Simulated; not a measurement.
Input file:

```yaml
crystal:
  periodic: [false, false, false]
  atoms:
    - {symbol: Si, position_ang: [0.000000, 0.000000, 1.249328]}
    - {symbol: Al, position_ang: [0.000000, 0.000000, -1.159384]}
    - {symbol: H, position_ang: [0.000000, 1.405470, -1.888034]}
    - {symbol: H, position_ang: [0.000000, -1.405470, -1.888034]}
basis:
  gaussian: {orbitals: 6-31G, fitting: {mean_field: def2-universal-jkfit}}
magnetization: {spin_polarized: false, initial_magnetization: 1}
correlation: {method: fic_mrcisd_q_relaxed, electrons: outside_noble_gas, active_space: {window: {electrons: 1, orbitals: 7}}}
scf: {lower_state_search: light}
```

```sh
$ dft run in.yaml --threads 1 --pin off --events-out ev --progress --plain --max-ram 2393MiB
```

Log:

```
292 factors; integrals over basis functions are off by at most 9.7e-2 eV
mean field evaluation 1: about -14471.7984 eV, gradient 8.0e0 eV
mean field evaluation 2: about -14472.4022 eV, gradient 3.0e0 eV
mean field evaluation 4: about -14472.4747 eV, gradient 1.6e-1 eV
mean field evaluation 8: about -14472.0787 eV, gradient 1.2e-1 eV
mean field evaluation 16: about -14472.2717 eV, gradient 1.0e0 eV
mean field evaluation 32: about -14472.0788 eV, gradient 1.1e-6 eV
mean field -14472.47497023 eV, -531.8536453600 hartree, gradient 1.8e-6 eV, S^2 0.750000; 8 other end points of the search recorded, 0 dependent functions left out
reference -14472.47497023 eV, -531.8536453600 hartree; 15, 14 occupied and 15, 16 virtual orbitals, 292 factors
state -14472.47497023 eV, -531.8536453600 hartree
contracted CI cycle   1: correlation 0.00000000 eV, 0.0000000000 hartree, residual 8.85e0 eV
contracted CI cycle   2: correlation -2.14074862 eV, -0.0786710608 hartree, residual 1.63e0 eV
contracted CI cycle   3: correlation -2.25079849 eV, -0.0827153187 hartree, residual 6.46e-1 eV
contracted CI cycle   4: correlation -2.26857825 eV, -0.0833687131 hartree, residual 2.19e-1 eV
contracted CI cycle   5: correlation -2.27101005 eV, -0.0834580799 hartree, residual 1.01e-1 eV
contracted CI cycle   6: correlation -2.27158201 eV, -0.0834790993 hartree, residual 4.96e-2 eV
contracted CI cycle   7: correlation -2.27171222 eV, -0.0834838842 hartree, residual 2.43e-2 eV
contracted CI cycle   8: correlation -2.27173579 eV, -0.0834847506 hartree, residual 8.65e-3 eV
contracted CI cycle   9: correlation -2.27173855 eV, -0.0834848519 hartree, residual 3.04e-3 eV
contracted CI cycle  10: correlation -2.27173888 eV, -0.0834848642 hartree, residual 1.17e-3 eV
state -14472.47497023 eV, -531.8536453600 hartree; corrected -14474.93781548 eV, -531.9441532536 hartree
WARN: 6 active orbitals are nearly empty or full. The corrections depend on them more than the energy does, and are more stable in an active space without them
Total energy: -14474.93781548 eV, -531.9441532536 hartree
```

Ran on 1 thread of Arm Neoverse V1, shared host: 1.9 s wall, 0.16 GiB peak host memory.
